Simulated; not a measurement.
Molecular dynamics of BH5N2

Input:

```yaml
crystal:
  periodic: [false, false, false]
  atoms:
    - { symbol: B, position_ang: [-0.4076, -0.1416, 0.7358] }
    - { symbol: "N", position_ang: [1.0324, 0.2155, -0.2868] }
    - { symbol: "N", position_ang: [-1.2061, -0.2024, -0.3337] }
    - { symbol: H, position_ang: [-0.0871, 0.0796, -1.0208] }
    - { symbol: H, position_ang: [-0.3531, -0.2163, 1.89] }
    - { symbol: H, position_ang: [1.4572, 1.1248, -0.1686] }
    - { symbol: H, position_ang: [1.7502, -0.4949, -0.3281] }
    - { symbol: H, position_ang: [-2.1859, -0.3647, -0.4877] }
magnetization:
  spin_polarized: true
basis:
  gaussian: { orbitals: def2-mTZVP }
hamiltonian:
  xc: hf
md:
  timestep: 0.5
  n_steps: 150
  ensemble: nve
  temperature: 300.0
  initial_velocities: maxwell_boltzmann
  seed: 502709
```

Launched with:

```bash
$ dft run input.yaml --threads 1 --pin off --max-ram 2048MiB --backend cpu --events-out ev --progress --plain --runs-dir out
```

It starts from a rough guess of a transition structure, not a stationary point.

Output, in part (one step line in 2, the closing report, with atoms numbered from 0):

```
md step     0: t =     0.00 fs  T =   300.0 K  F+E_penalty+E_count = -3713.89216706 eV  E_kin = 0.232668 eV  conserved = -3713.65949906 eV  (35 SCF iters)
md step     2: t =     1.00 fs  T =   350.5 K  F+E_penalty+E_count = -3713.93122587 eV  E_kin = 0.271833 eV  conserved = -3713.65939324 eV  (29 SCF iters)
md step     4: t =     2.00 fs  T =   409.0 K  F+E_penalty+E_count = -3713.97605902 eV  E_kin = 0.317194 eV  conserved = -3713.65886523 eV  (28 SCF iters)
md step     6: t =     3.00 fs  T =   509.8 K  F+E_penalty+E_count = -3714.05415455 eV  E_kin = 0.395353 eV  conserved = -3713.65880197 eV  (28 SCF iters)
md step     8: t =     4.00 fs  T =   661.7 K  F+E_penalty+E_count = -3714.17207263 eV  E_kin = 0.513213 eV  conserved = -3713.65885948 eV  (27 SCF iters)
md step    10: t =     5.00 fs  T =   873.1 K  F+E_penalty+E_count = -3714.33524409 eV  E_kin = 0.677124 eV  conserved = -3713.65812026 eV  (27 SCF iters)
md step    12: t =     6.00 fs  T =  1204.6 K  F+E_penalty+E_count = -3714.59249677 eV  E_kin = 0.934211 eV  conserved = -3713.65828578 eV  (27 SCF iters)
md step    14: t =     7.00 fs  T =  1659.6 K  F+E_penalty+E_count = -3714.94902461 eV  E_kin = 1.287118 eV  conserved = -3713.66190612 eV  (27 SCF iters)
md step    16: t =     8.00 fs  T =  2099.4 K  F+E_penalty+E_count = -3715.28857858 eV  E_kin = 1.628172 eV  conserved = -3713.66040634 eV  (25 SCF iters)
md step    18: t =     9.00 fs  T =  2683.3 K  F+E_penalty+E_count = -3715.74050095 eV  E_kin = 2.081057 eV  conserved = -3713.65944395 eV  (24 SCF iters)
md step    20: t =    10.00 fs  T =  3337.0 K  F+E_penalty+E_count = -3716.26079985 eV  E_kin = 2.588062 eV  conserved = -3713.67273742 eV  (25 SCF iters)
md step    22: t =    11.00 fs  T =  3348.1 K  F+E_penalty+E_count = -3716.26563289 eV  E_kin = 2.596662 eV  conserved = -3713.66897041 eV  (26 SCF iters)
md step    24: t =    12.00 fs  T =  2859.2 K  F+E_penalty+E_count = -3715.88038183 eV  E_kin = 2.217496 eV  conserved = -3713.66288546 eV  (26 SCF iters)
md step    26: t =    13.00 fs  T =  2312.9 K  F+E_penalty+E_count = -3715.45375714 eV  E_kin = 1.793791 eV  conserved = -3713.65996573 eV  (27 SCF iters)
md step    28: t =    14.00 fs  T =  1963.2 K  F+E_penalty+E_count = -3715.18061032 eV  E_kin = 1.522568 eV  conserved = -3713.65804232 eV  (27 SCF iters)
md step    30: t =    15.00 fs  T =  1960.2 K  F+E_penalty+E_count = -3715.17854909 eV  E_kin = 1.520290 eV  conserved = -3713.65825901 eV  (27 SCF iters)
md step    32: t =    16.00 fs  T =  2263.7 K  F+E_penalty+E_count = -3715.41973362 eV  E_kin = 1.755667 eV  conserved = -3713.66406668 eV  (26 SCF iters)
md step    34: t =    17.00 fs  T =  2441.4 K  F+E_penalty+E_count = -3715.56642987 eV  E_kin = 1.893438 eV  conserved = -3713.67299192 eV  (25 SCF iters)
md step    36: t =    18.00 fs  T =  2150.1 K  F+E_penalty+E_count = -3715.32359504 eV  E_kin = 1.667569 eV  conserved = -3713.65602605 eV  (25 SCF iters)
md step    38: t =    19.00 fs  T =  2518.7 K  F+E_penalty+E_count = -3715.61107929 eV  E_kin = 1.953399 eV  conserved = -3713.65768043 eV  (25 SCF iters)
md step    40: t =    20.00 fs  T =  3408.9 K  F+E_penalty+E_count = -3716.32117913 eV  E_kin = 2.643802 eV  conserved = -3713.67737746 eV  (26 SCF iters)
md step    42: t =    21.00 fs  T =  3475.9 K  F+E_penalty+E_count = -3716.36427129 eV  E_kin = 2.695753 eV  conserved = -3713.66851804 eV  (27 SCF iters)
md step    44: t =    22.00 fs  T =  3040.9 K  F+E_penalty+E_count = -3716.01909243 eV  E_kin = 2.358433 eV  conserved = -3713.66065959 eV  (26 SCF iters)
md step    46: t =    23.00 fs  T =  2694.2 K  F+E_penalty+E_count = -3715.74703009 eV  E_kin = 2.089530 eV  conserved = -3713.65750035 eV  (26 SCF iters)
md step    48: t =    24.00 fs  T =  2697.9 K  F+E_penalty+E_count = -3715.75062618 eV  E_kin = 2.092394 eV  conserved = -3713.65823215 eV  (29 SCF iters)
md step    50: t =    25.00 fs  T =  2971.7 K  F+E_penalty+E_count = -3715.96990177 eV  E_kin = 2.304703 eV  conserved = -3713.66519877 eV  (25 SCF iters)
md step    52: t =    26.00 fs  T =  2987.5 K  F+E_penalty+E_count = -3715.99240185 eV  E_kin = 2.316998 eV  conserved = -3713.67540364 eV  (26 SCF iters)
md step    54: t =    27.00 fs  T =  2348.1 K  F+E_penalty+E_count = -3715.47710087 eV  E_kin = 1.821062 eV  conserved = -3713.65603917 eV  (25 SCF iters)
md step    56: t =    28.00 fs  T =  2349.4 K  F+E_penalty+E_count = -3715.47916805 eV  E_kin = 1.822101 eV  conserved = -3713.65706725 eV  (25 SCF iters)
md step    58: t =    29.00 fs  T =  2935.9 K  F+E_penalty+E_count = -3715.95279120 eV  E_kin = 2.276975 eV  conserved = -3713.67581572 eV  (24 SCF iters)
md step    60: t =    30.00 fs  T =  2792.5 K  F+E_penalty+E_count = -3715.83267877 eV  E_kin = 2.165762 eV  conserved = -3713.66691678 eV  (25 SCF iters)
md step    62: t =    31.00 fs  T =  2249.2 K  F+E_penalty+E_count = -3715.40419547 eV  E_kin = 1.744366 eV  conserved = -3713.65982982 eV  (27 SCF iters)
md step    64: t =    32.00 fs  T =  1848.5 K  F+E_penalty+E_count = -3715.09070079 eV  E_kin = 1.433614 eV  conserved = -3713.65708687 eV  (27 SCF iters)
md step    66: t =    33.00 fs  T =  1821.6 K  F+E_penalty+E_count = -3715.07073485 eV  E_kin = 1.412728 eV  conserved = -3713.65800692 eV  (27 SCF iters)
md step    68: t =    34.00 fs  T =  2079.8 K  F+E_penalty+E_count = -3715.27707171 eV  E_kin = 1.613048 eV  conserved = -3713.66402383 eV  (26 SCF iters)
md step    70: t =    35.00 fs  T =  2162.7 K  F+E_penalty+E_count = -3715.34977620 eV  E_kin = 1.677341 eV  conserved = -3713.67243508 eV  (26 SCF iters)
md step    72: t =    36.00 fs  T =  1678.0 K  F+E_penalty+E_count = -3714.96114276 eV  E_kin = 1.301397 eV  conserved = -3713.65974542 eV  (26 SCF iters)
md step    74: t =    37.00 fs  T =  1573.7 K  F+E_penalty+E_count = -3714.87302420 eV  E_kin = 1.220525 eV  conserved = -3713.65249883 eV  (26 SCF iters)
md step    76: t =    38.00 fs  T =  2199.6 K  F+E_penalty+E_count = -3715.37881566 eV  E_kin = 1.705889 eV  conserved = -3713.67292622 eV  (27 SCF iters)
md step    78: t =    39.00 fs  T =  2314.4 K  F+E_penalty+E_count = -3715.46373523 eV  E_kin = 1.794989 eV  conserved = -3713.66874664 eV  (26 SCF iters)
md step    80: t =    40.00 fs  T =  1933.9 K  F+E_penalty+E_count = -3715.16078592 eV  E_kin = 1.499894 eV  conserved = -3713.66089179 eV  (27 SCF iters)
md step    82: t =    41.00 fs  T =  1609.6 K  F+E_penalty+E_count = -3714.90546264 eV  E_kin = 1.248330 eV  conserved = -3713.65713233 eV  (27 SCF iters)
md step    84: t =    42.00 fs  T =  1654.1 K  F+E_penalty+E_count = -3714.94003883 eV  E_kin = 1.282840 eV  conserved = -3713.65719855 eV  (26 SCF iters)
md step    86: t =    43.00 fs  T =  2060.1 K  F+E_penalty+E_count = -3715.25977812 eV  E_kin = 1.597752 eV  conserved = -3713.66202649 eV  (27 SCF iters)
md step    88: t =    44.00 fs  T =  2437.7 K  F+E_penalty+E_count = -3715.56280650 eV  E_kin = 1.890610 eV  conserved = -3713.67219671 eV  (27 SCF iters)
md step    90: t =    45.00 fs  T =  2175.8 K  F+E_penalty+E_count = -3715.35610247 eV  E_kin = 1.687491 eV  conserved = -3713.66861109 eV  (25 SCF iters)
md step    92: t =    46.00 fs  T =  1792.0 K  F+E_penalty+E_count = -3715.03798663 eV  E_kin = 1.389783 eV  conserved = -3713.64820336 eV  (27 SCF iters)
md step    94: t =    47.00 fs  T =  2339.2 K  F+E_penalty+E_count = -3715.48321870 eV  E_kin = 1.814206 eV  conserved = -3713.66901237 eV  (30 SCF iters)
md step    96: t =    48.00 fs  T =  2727.5 K  F+E_penalty+E_count = -3715.78612960 eV  E_kin = 2.115355 eV  conserved = -3713.67077497 eV  (26 SCF iters)
md step    98: t =    49.00 fs  T =  2547.4 K  F+E_penalty+E_count = -3715.63831552 eV  E_kin = 1.975680 eV  conserved = -3713.66263552 eV  (27 SCF iters)
md step   100: t =    50.00 fs  T =  2303.1 K  F+E_penalty+E_count = -3715.44385281 eV  E_kin = 1.786181 eV  conserved = -3713.65767171 eV  (28 SCF iters)
md step   102: t =    51.00 fs  T =  2386.5 K  F+E_penalty+E_count = -3715.50770379 eV  E_kin = 1.850908 eV  conserved = -3713.65679580 eV  (27 SCF iters)
md step   104: t =    52.00 fs  T =  2865.9 K  F+E_penalty+E_count = -3715.88362785 eV  E_kin = 2.222707 eV  conserved = -3713.66092117 eV  (26 SCF iters)
md step   106: t =    53.00 fs  T =  3394.8 K  F+E_penalty+E_count = -3716.30500406 eV  E_kin = 2.632850 eV  conserved = -3713.67215387 eV  (27 SCF iters)
md step   108: t =    54.00 fs  T =  3234.5 K  F+E_penalty+E_count = -3716.18380604 eV  E_kin = 2.508540 eV  conserved = -3713.67526642 eV  (26 SCF iters)
md step   110: t =    55.00 fs  T =  2616.3 K  F+E_penalty+E_count = -3715.67514755 eV  E_kin = 2.029132 eV  conserved = -3713.64601560 eV  (25 SCF iters)
md step   112: t =    56.00 fs  T =  3088.2 K  F+E_penalty+E_count = -3716.06508703 eV  E_kin = 2.395048 eV  conserved = -3713.67003925 eV  (24 SCF iters)
md step   114: t =    57.00 fs  T =  3470.8 K  F+E_penalty+E_count = -3716.36744046 eV  E_kin = 2.691818 eV  conserved = -3713.67562250 eV  (24 SCF iters)
md step   116: t =    58.00 fs  T =  3041.7 K  F+E_penalty+E_count = -3716.02242599 eV  E_kin = 2.358994 eV  conserved = -3713.66343220 eV  (25 SCF iters)
md step   118: t =    59.00 fs  T =  2532.7 K  F+E_penalty+E_count = -3715.62125547 eV  E_kin = 1.964285 eV  conserved = -3713.65697035 eV  (30 SCF iters)
md step   120: t =    60.00 fs  T =  2464.6 K  F+E_penalty+E_count = -3715.56805977 eV  E_kin = 1.911463 eV  conserved = -3713.65659682 eV  (26 SCF iters)
md step   122: t =    61.00 fs  T =  2884.2 K  F+E_penalty+E_count = -3715.89750067 eV  E_kin = 2.236904 eV  conserved = -3713.66059627 eV  (26 SCF iters)
md step   124: t =    62.00 fs  T =  3459.7 K  F+E_penalty+E_count = -3716.35212338 eV  E_kin = 2.683242 eV  conserved = -3713.66888179 eV  (25 SCF iters)
md step   126: t =    63.00 fs  T =  3571.4 K  F+E_penalty+E_count = -3716.44438459 eV  E_kin = 2.769847 eV  conserved = -3713.67453724 eV  (26 SCF iters)
md step   128: t =    64.00 fs  T =  2998.8 K  F+E_penalty+E_count = -3715.98233055 eV  E_kin = 2.325721 eV  conserved = -3713.65660967 eV  (24 SCF iters)
md step   130: t =    65.00 fs  T =  2821.1 K  F+E_penalty+E_count = -3715.84475965 eV  E_kin = 2.187913 eV  conserved = -3713.65684624 eV  (25 SCF iters)
md step   132: t =    66.00 fs  T =  3064.4 K  F+E_penalty+E_count = -3716.04802609 eV  E_kin = 2.376647 eV  conserved = -3713.67137876 eV  (26 SCF iters)
md step   134: t =    67.00 fs  T =  2815.8 K  F+E_penalty+E_count = -3715.84948682 eV  E_kin = 2.183854 eV  conserved = -3713.66563327 eV  (26 SCF iters)
md step   136: t =    68.00 fs  T =  2314.1 K  F+E_penalty+E_count = -3715.45416188 eV  E_kin = 1.794757 eV  conserved = -3713.65940447 eV  (25 SCF iters)
md step   138: t =    69.00 fs  T =  2033.5 K  F+E_penalty+E_count = -3715.23472225 eV  E_kin = 1.577103 eV  conserved = -3713.65761956 eV  (27 SCF iters)
md step   140: t =    70.00 fs  T =  2132.8 K  F+E_penalty+E_count = -3715.31418421 eV  E_kin = 1.654132 eV  conserved = -3713.66005235 eV  (26 SCF iters)
md step   142: t =    71.00 fs  T =  2405.9 K  F+E_penalty+E_count = -3715.53399538 eV  E_kin = 1.865889 eV  conserved = -3713.66810673 eV  (33 SCF iters)
md step   144: t =    72.00 fs  T =  2265.6 K  F+E_penalty+E_count = -3715.43242896 eV  E_kin = 1.757074 eV  conserved = -3713.67535447 eV  (27 SCF iters)
md step   146: t =    73.00 fs  T =  1447.9 K  F+E_penalty+E_count = -3714.78040131 eV  E_kin = 1.122972 eV  conserved = -3713.65742930 eV  (26 SCF iters)
md step   148: t =    74.00 fs  T =  1134.1 K  F+E_penalty+E_count = -3714.53393928 eV  E_kin = 0.879570 eV  conserved = -3713.65436890 eV  (25 SCF iters)
md step   150: t =    75.00 fs  T =  1546.2 K  F+E_penalty+E_count = -3714.86882089 eV  E_kin = 1.199141 eV  conserved = -3713.66967977 eV  (32 SCF iters)
Total energy: -3714.86882089 eV, -136.5189111390 hartree
Atom 0 at    -0.263998     0.134330     0.669921 Å, force     2.729301    -1.312746    -2.244875 eV/Å
Atom 1 at     0.972042     0.006133    -0.094323 Å, force     0.578855     1.415825     1.369507 eV/Å
Atom 2 at    -1.212454    -0.176906    -0.423800 Å, force    -0.836681     0.430350     1.100847 eV/Å
Atom 3 at    -0.716272    -0.575819    -1.164224 Å, force     1.948884     0.744145    -1.101914 eV/Å
Atom 4 at     0.078940     0.428116     1.808057 Å, force    -2.166983    -0.227723    -0.293010 eV/Å
Atom 5 at     1.783077     0.559065     0.119552 Å, force    -0.132111    -0.332358     0.188129 eV/Å
Atom 6 at     0.666658     0.197708    -1.003989 Å, force     1.334511     0.133333    -1.295986 eV/Å
Atom 7 at    -1.844099    -0.884627    -0.590711 Å, force    -3.455776    -0.850825     2.277302 eV/Å
Dipole moment:     0.022667    -0.041031    -0.142351 e Å
```

All steps were run. The conserved energy stayed within 2.3 meV per atom of its start (net change -1.3 meV per atom), so the integration is sound. The system heated up, since it started high on the potential surface and ran downhill. A run of 0.075 ps of so small a system gives no equilibrium averages. The orbitals stay closed-shell, which can raise the energy where a bond breaks towards radicals; this wasn't checked here.

The step under study would form N2–H4 and break B1–N2, N3–H4. These pairs go: N2–H4 1.35 → 2.08 Å, B1–N2 1.80 → 1.46 Å, N3–H4 1.34 → 0.98 Å. In the last frame they stand as before the step (other bonds may differ from the relaxed reactants and products). It ends as one piece, BH5N2. Pairs count as bonded within 1.25 times the sum of covalent radii (0.12 Å more for H–H).

Last frame:

```xyz
8
Properties=species:S:1:pos:R:3
B -0.264 0.134 0.670
N 0.972 0.006 -0.094
N -1.212 -0.177 -0.424
H -0.716 -0.576 -1.164
H 0.079 0.428 1.808
H 1.783 0.559 0.120
H 0.667 0.198 -1.004
H -1.844 -0.885 -0.591
```

The run took 2.5 min on 1 CPU thread of a shared host.
